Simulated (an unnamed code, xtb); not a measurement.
Isomers of C3H5P in order of energy

6 gas-phase structures of C3H5P, from a drawn sample of its isomers (lower ones may exist). Each was relaxed with GFN2-xTB; where two conformers were screened, the lower at r2SCAN-D4/def2-SVP is listed:

A. `C=CP=C`, a singlet
B. `CC1=CP1`, a singlet
C. `CP1C=C1`, a singlet
D. `CCC#P`, a singlet
E. `[H]/P=C/C=C`, a singlet
F. `C#CPC`, a singlet

Q: Estimate their order in r2SCAN-D4/def2-SVP energy at these geometries, lowest first.

A: Calculated order at r2SCAN-D4/def2-SVP: D (0.0), E (24.3), A (42.6), B (78.0), C (92.2), F (94.6) kJ/mol. Less than 1 kcal/mol parts C and F, so the order within that pair means little.

Energies above the lowest of each column, in kJ/mol; the last columns are at PBE-D3(BJ)/def2-SVP geometries and were run for some of them only (a dash: not run or not comparable):

```csv
structure,GFN2-xTB,HF/STO-3G,r2SCAN-D4/def2-SVP,PBE-D3(BJ)/def2-SVP,CCSD(T)/def2-TZVP
D,0.0,0.0,0.0,0.0,0.0
E,26.5,76.2,24.3,17.1,35.7
A,59.6,72.1,42.6,36.3,38.9
B,71.7,85.1,78.0,68.2,–
C,97.7,79.0,92.2,–,–
F,65.4,7.3,94.6,–,–
```

Every level run on D puts it lowest or level with the lowest. Flexible structures stand in one conformer each, not always the lowest. Frequencies (PBE-D3(BJ)/def2-SVP) were run for A, D, E alone.

Over these structures GFN2-xTB departs from r2SCAN-D4/def2-SVP by 10.6 kJ/mol on average once a common shift is removed. The r2SCAN-D4/def2-SVP energy: about 1.4 s on a shared host (unnamed code).

Hardware for the timed runs behind this: 2 threads of Intel Xeon at 2.7 GHz. The machines were shared with other jobs. The unnamed code was a development build.
